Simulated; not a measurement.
Program: an electronic-structure code.

input.yaml

```yaml
crystal:
  periodic: [false, false, false]
  atoms:
    - { symbol: B, position_ang: [0.026265, 0.03143, -0.298028] }
    - { symbol: H, position_ang: [0.179273, -0.182762, 0.875002] }
    - { symbol: Cl, position_ang: [1.458691, 0.356233, -1.306931] }
    - { symbol: "N", position_ang: [-1.239174, 0.028651, -0.869209] }
    - { symbol: H, position_ang: [-2.075942, -0.151468, -0.327103] }
    - { symbol: H, position_ang: [-1.406678, 0.204453, -1.85396] }
    - { symbol: H, position_ang: [-0.276534, -0.286536, 3.835229] }
magnetization:
  spin_polarized: true
  initial_magnetization: 1
basis:
  gaussian: { orbitals: def2-SVP }
hamiltonian:
  xc: b3lyp
neb:
  order_check: false
  images: 3
  f_tol: 0.05
  max_iterations: 8
  climbing: true
  final_atoms:
    - { symbol: B, position_ang: [0.15856709, 0.14295783, -0.62981557] }
    - { symbol: H, position_ang: [-0.04057597, -0.24717835, 2.44823291] }
    - { symbol: Cl, position_ang: [1.46181666, 0.38126277, -1.79132962] }
    - { symbol: "N", position_ang: [-1.18043425, 0.05308284, -0.95769233] }
    - { symbol: H, position_ang: [-1.90313004, -0.08452878, -0.25981179] }
    - { symbol: H, position_ang: [-1.53210169, 0.11803532, -1.91203676] }
    - { symbol: H, position_ang: [-0.2982408, -0.36363063, 3.15745317] }
  initial_path: idpp
  optimiser: cg
```

Command:

```bash
$ dft run input.yaml --threads 2 --pin off --max-ram 3072MiB --backend cpu --events-out ev --progress --plain --runs-dir out
```

Question: What happens when this is run?

Answer: The input was rejected before any iteration.

```
Error: YAML parse error: error: line 33 column 14: unknown variant `cg`, expected one of quadratic_models, fire, lbfgs
  --> <input>:33:14
   |
31 |     - { symbol: H, position_ang: [-0.2982408, -0.36363063, 3.15745317] }
32 |   initial_path: idpp
33 |   optimiser: cg
   |              ^ unknown variant `cg`, expected one of quadratic_models, fire, lbfgs
```

The B3LYP/def2-SVP path search behind this (7 atoms in its input) lasted 0.02 s of wall time on 2 threads of Arm Neoverse V1. The host was shared, so the time is rough. The program was a development build.
